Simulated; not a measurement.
# doublet S2O+: levels of theory compared

Wanted: a comparison of 6 runs (UHF/STO-3G, UB2PLYP/STO-3G, UB3LYP/STO-3G, UBHLYP/STO-3G, UMP2/STO-3G, UCCSD/STO-3G) of doublet S2O+. 

The calculation is run with an electronic-structure code.

53 further runs of the same task are left out: 20 that didn't finish, 33 set aside as unsound or not needed.

### 1 Starting point

S2O+: 3 atoms, total charge +1, spin state doublet. SMILES of the parent species: `O=S=S`. Geometry: relaxed at GFN2-xTB. That shape belongs to the parent species and isn't relaxed for this state.

Bond lengths: O1–S2 1.448 Å, S2–S3 1.909 Å. Angles: O1–S2–S3 114.6°.

### 2 A single-point energy at UHF/STO-3G (run 1)

run.yaml reads:

```yaml
crystal:
  periodic: [false, false, false]
  atoms:
    - symbol: O
      position_ang: [0.431370, 1.195520, 0.483120]
    - symbol: S
      position_ang: [0.559470, -0.210460, 0.159300]
    - symbol: S
      position_ang: [-0.990830, -0.985060, -0.642420]
basis:
  gaussian:
    orbitals: STO-3G
total_charge: 1
magnetization:
  spin_polarized: true
  initial_magnetization: 1
hamiltonian:
  xc: hf
accuracy: high
```

Run with:

```sh
$ dft run run.yaml --threads 1 --pin off --max-ram 2610MiB --events-out events.jsonl --progress --plain --runs-dir runs
```

What it wrote:

```text
Warning: RAYON_NUM_THREADS=1 ignored (pool sized by the plan → 1); use --threads N
Functional definition: HF
  name "HF"
  exchange = exact_x
  correlation = 0
411 factors; integrals over basis functions are off by at most 2.6e-8 eV
mean field evaluation 1: about -23389.5551 eV, gradient 2.7e1 eV
mean field evaluation 2: about -23389.6201 eV, gradient 2.7e1 eV
mean field evaluation 4: about -23396.2419 eV, gradient 4.2e0 eV
mean field evaluation 8: about -23396.9209 eV, gradient 9.8e-1 eV
mean field evaluation 16: about -23398.1320 eV, gradient 3.7e-2 eV
mean field evaluation 32: about -23398.1319 eV, gradient 1.1e-1 eV
mean field evaluation 64: about -23396.6864 eV, gradient 2.2e0 eV
mean field evaluation 96: about -23396.3514 eV, gradient 7.3e-1 eV
mean field evaluation 128: about -23396.6464 eV, gradient 1.9e-1 eV
mean field evaluation 160: about -23397.6665 eV, gradient 3.1e-2 eV
mean field evaluation 192: about -23397.0021 eV, gradient 1.0e0 eV
mean field evaluation 224: about -23397.0750 eV, gradient 6.3e-2 eV
mean field evaluation 256: about -23396.7939 eV, gradient 3.1e-1 eV
mean field evaluation 288: about -23390.3530 eV, gradient 1.0e1 eV
mean field evaluation 320: about -23397.1696 eV, gradient 7.0e-5 eV
mean field -23398.13203979 eV, -859.8654926387 hartree, gradient 2.5e-8 eV, S^2 1.609252; 13 other end points of the search recorded, 0 dependent functions left out
reference -23398.13203979 eV, -859.8654926387 hartree; 20, 19 occupied and 3, 4 virtual orbitals, 411 factors
Total energy: -23398.13203979 eV, -859.8654926387 hartree
```

Run time: 1.5 s. Hardware: 1 thread of Arm Neoverse V1, shared host.

### 3 A single-point energy at UB2PLYP/STO-3G (run 2)

molecule.yaml reads:

```yaml
crystal:
  periodic: [false, false, false]
  atoms:
    - {symbol: O, position_ang: [0.431370, 1.195520, 0.483120]}
    - {symbol: S, position_ang: [0.559470, -0.210460, 0.159300]}
    - {symbol: S, position_ang: [-0.990830, -0.985060, -0.642420]}
basis:
  gaussian: {orbitals: STO-3G}
total_charge: 1
magnetization: {spin_polarized: true, initial_magnetization: 1}
hamiltonian: {xc: {name: B2PLYP}}
correlation: {frozen_orbitals: {O: 1, S: 5}}
accuracy: high
```

Run with:

```sh
$ dft run molecule.yaml --threads 1 --pin off --max-ram 2610MiB --events-out events.jsonl --progress --plain --runs-dir runs
```

What it wrote:

```text
Warning: RAYON_NUM_THREADS=1 ignored (pool sized by the plan → 1); use --threads N
Functional definition: B2PLYP
  name "B2PLYP"
  parameter a = 0.53
  parameter c = 0.27
  exchange = (1 - a)*b88_x + a*exact_x
  correlation = (1 - c)*lyp_c + c*(mp2_os + mp2_ss)
411 factors; integrals over basis functions are off by at most 2.6e-8 eV
mean field evaluation 1: about -23417.8431 eV, gradient 3.0e1 eV
mean field evaluation 2: about -23417.8698 eV, gradient 3.0e1 eV
mean field evaluation 4: about -23426.1659 eV, gradient 4.6e0 eV
mean field evaluation 8: about -23426.5831 eV, gradient 6.6e-1 eV
mean field evaluation 16: about -23426.9281 eV, gradient 9.0e-4 eV
mean field evaluation 32: about -23426.9281 eV, gradient 4.1e-3 eV
mean field evaluation 64: about -23426.5300 eV, gradient 4.7e-5 eV
mean field evaluation 96: about -23424.8592 eV, gradient 7.6e0 eV
mean field -23426.92811731 eV, -860.9237289690 hartree, gradient 1.4e-8 eV, S^2 1.330234; 7 other end points of the search recorded, 0 dependent functions left out
11 core orbitals not correlated: weight in the atoms' cores, before any rotation towards them, 1.000 or more for the frozen orbitals, at most 0.000 for the correlated occupied ones
reference -23426.92813090 eV, -860.9237294682 hartree; 9, 8 occupied and 3, 4 virtual orbitals, 411 factors
second order -4.00078103 eV of doubles, -0.00000000 eV of singles
Total energy: -23428.00834177 eV, -860.9634264858 hartree
```

It took 8.7 s on 1 thread of Arm Neoverse V1, shared host; peak memory 0.13 GiB.

### 4 A single-point energy at UB3LYP/STO-3G (run 3)

job.yaml reads:

```yaml
basis:
  gaussian: {orbitals: STO-3G}
crystal:
  periodic: [false, false, false]
  atoms:
    - {symbol: O, position_ang: [0.431370, 1.195520, 0.483120]}
    - {symbol: S, position_ang: [0.559470, -0.210460, 0.159300]}
    - {symbol: S, position_ang: [-0.990830, -0.985060, -0.642420]}
total_charge: 1
magnetization: {spin_polarized: true, initial_magnetization: 1}
hamiltonian: {xc: {name: B3LYP}}
accuracy: high
```

Run with:

```sh
$ dft run job.yaml --threads 1 --pin off --max-ram 2610MiB --events-out events.jsonl --progress --plain --runs-dir runs
```

What it wrote:

```text
Warning: RAYON_NUM_THREADS=1 ignored (pool sized by the plan → 1); use --threads N
Functional definition: B3LYP
  name "B3LYP"
  parameter a0 = 0.2
  parameter ax = 0.72
  parameter ac = 0.81
  exchange = (1 - a0 - ax)*slater_x + ax*b88_x + a0*exact_x
  correlation = (1 - ac)*vwn_rpa_c + ac*lyp_c
411 factors; integrals over basis functions are off by at most 2.6e-8 eV
mean field evaluation 1: about -23428.2283 eV, gradient 3.4e1 eV
mean field evaluation 2: about -23280.6533 eV, gradient 1.2e2 eV
mean field evaluation 4: about -23437.3117 eV, gradient 1.3e1 eV
mean field evaluation 8: about -23438.6598 eV, gradient 2.6e-1 eV
mean field evaluation 16: about -23438.6896 eV, gradient 7.0e-3 eV
mean field evaluation 32: about -23437.8921 eV, gradient 5.6e0 eV
mean field -23438.68956517 eV, -861.3559542056 hartree, gradient 1.2e-8 eV, S^2 0.936449; 5 other end points of the search recorded, 0 dependent functions left out
reference -23438.68958614 eV, -861.3559549763 hartree; 20, 19 occupied and 3, 4 virtual orbitals, 411 factors
Total energy: -23438.68958614 eV, -861.3559549763 hartree
```

It took 2.7 s on 1 thread of Arm Neoverse V1, shared host; peak memory 0.13 GiB.

Runs 4 to 5 aren't shown in full; the table further down has their settings and results.

### 5 A single-point energy at UCCSD/STO-3G (run 6)

molecule.yaml reads:

```yaml
crystal:
  periodic: [false, false, false]
  atoms:
    - symbol: O
      position_ang: [0.431370, 1.195520, 0.483120]
    - symbol: S
      position_ang: [0.559470, -0.210460, 0.159300]
    - symbol: S
      position_ang: [-0.990830, -0.985060, -0.642420]
basis:
  gaussian: {orbitals: STO-3G}
total_charge: 1
magnetization: {spin_polarized: true, initial_magnetization: 1}
correlation: {method: ccsd, frozen_orbitals: {O: 1, S: 5}}
accuracy: high
scf: {omitted_lower_state_checks: [cluster_reference, increment]}
```

Run with:

```sh
$ dft run molecule.yaml --threads 1 --pin off --max-ram 2610MiB --events-out events.jsonl --progress --plain --runs-dir runs
```

What it wrote:

```text
Warning: RAYON_NUM_THREADS=1 ignored (pool sized by the plan → 1); use --threads N
[... 19 lines left out ...]
11 core orbitals not correlated: weight in the atoms' cores, before any rotation towards them, 1.000 or more for the frozen orbitals, at most 0.000 for the correlated occupied ones
[... 49 lines left out ...]
Total energy: -23401.33519878 eV, -859.9832065604 hartree
Checks for a lower state left out: cluster_reference, increment
```

Wall time 2.1 s (1 thread of Arm Neoverse V1, shared host).

### 6 Overview of the runs

```
run           level  frozen core orbitals  energy (Eh)   ⟨S²⟩  wall time
  1      UHF/STO-3G                     –  -859.865493  1.609      1.5 s
  2  UB2PLYP/STO-3G                    11  -860.963426  1.330      8.7 s
  3   UB3LYP/STO-3G                     –  -861.355955  0.936      2.7 s
  4   UBHLYP/STO-3G                     –  -861.343227  1.286      6.6 s
  5     UMP2/STO-3G                    11  -859.938386  1.609      1.7 s
  6    UCCSD/STO-3G                    11  -859.983207  1.609      2.1 s
```

### 7 What came out

```
                                           quantity          value
                                run 6: total energy  -859.98321 Eh
run 6: correlation energy (11 core orbitals frozen)     -117.7 mEh
           run 6: ⟨S²⟩ of the reference determinant          1.609
                               run 6: T1 diagnostic          0.083
```

Below the UHF energy at the same shape and in the same basis (STO-3G): UMP2 -72.9 mEh; UCCSD -117.7 mEh. Totals of different functionals can't be ranked against each other. In runs 1, 2, 3, 4, 5, 6 the basis is minimal, so the values are rough. Spin contamination of the reference: run 1 ⟨S²⟩ = 1.61, run 5 ⟨S²⟩ = 1.61, run 6 ⟨S²⟩ = 1.61, run 2 ⟨S²⟩ = 1.33, run 4 ⟨S²⟩ = 1.29, run 3 ⟨S²⟩ = 0.94. Where it is this large, the reference is a mixture of spin states, and values that rest on it are in doubt. All runs together took 23 s, the longest 8.7 s.
